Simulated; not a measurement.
One arrangement of a pair

The pair of CH₂O (SMILES C=O, atoms 1–4) and HCN (SMILES C#N, atoms 5–7), both closed shells, in one local arrangement (a lower one may exist), relaxed at PBE0-D4/def2-TZVP:

```xyz
7
angstrom
C 0.1270 0.2214 -1.6438
O 0.0215 0.9369 -0.6873
H 0.1950 0.6328 -2.6675
H 0.1614 -0.8805 -1.5507
C -0.1674 -0.2873 2.1664
N -0.2273 -0.8671 3.1536
H -0.1099 0.2438 1.2293
```

Basis: def2-TZVPPD, with def2-QZVPPD for the basis limit; cores frozen in the correlated methods. B3LYP uses VWN-RPA correlation. Extrapolation: Hartree–Fock as exp(−7.88 √X), correlation as X^−2.97. Interaction energies count from these two fragments, frozen as in the pair, with the counterpoise correction; negative means bound.

(1) What is the interaction energy by CCSD(T) at an estimated basis limit (MP2 extrapolated from triple and quadruple zeta, plus CCSD(T) − MP2 in triple zeta)? (Judge from chemistry; the value comes from the calculation.)

(2) Which atoms make the shortest contact between the fragments?

T1 diagnostic: at most 0.016.

Answers

(1) By the calculation: -19.2 kJ/mol. Hartree–Fock alone gives -17.4 kJ/mol at the basis limit. It counts from the two fragments frozen as in the pair.

The same quantity by other methods in triple zeta, and each one's difference from that estimate:
| method | E_int (kJ/mol) | difference |
| --- | --- | --- |
| PBE-D4 | -19.9 | -0.7 |
| revPBE-D4 | -17.2 | 2.0 |
| BLYP-D4 | -18.4 | 0.7 |
| r2SCAN-D4 | -18.9 | 0.3 |
| B97M-V | -19.3 | -0.1 |
| PBE0-D4 | -20.9 | -1.7 |
| B3LYP-D4 | -20.4 | -1.2 |
| HSE06-D4 | -20.9 | -1.7 |
| wB97X-V | -19.9 | -0.8 |
| wB97M-V | -19.8 | -0.6 |
| B2PLYP | -17.9 | 1.3 |
| HF | -17.3 | 1.9 |
| MP2 | -17.7 | 1.5 |
| CCSD | -17.3 | 1.8 |
| CCSD(T) | -17.8 | 1.4 |
Differences are method less estimate.

(2) O2 and H7, 2.04 Å apart.

Basis-set superposition shift (counterpoise-corrected less uncorrected): CCSD(T) 1.6; MP2 1.6; HF 0.1; PBE0-D4 0.2; wB97M-V 0.2 kJ/mol.

For scale, one of the runs: CCSD(T)/def2-TZVPPD, 202 basis functions (an equivalent command: `dft run in.yaml --threads 2`). Hardware: 2 CPU threads, shared host. Wall time 61 s; peak host memory 2.7 GiB.
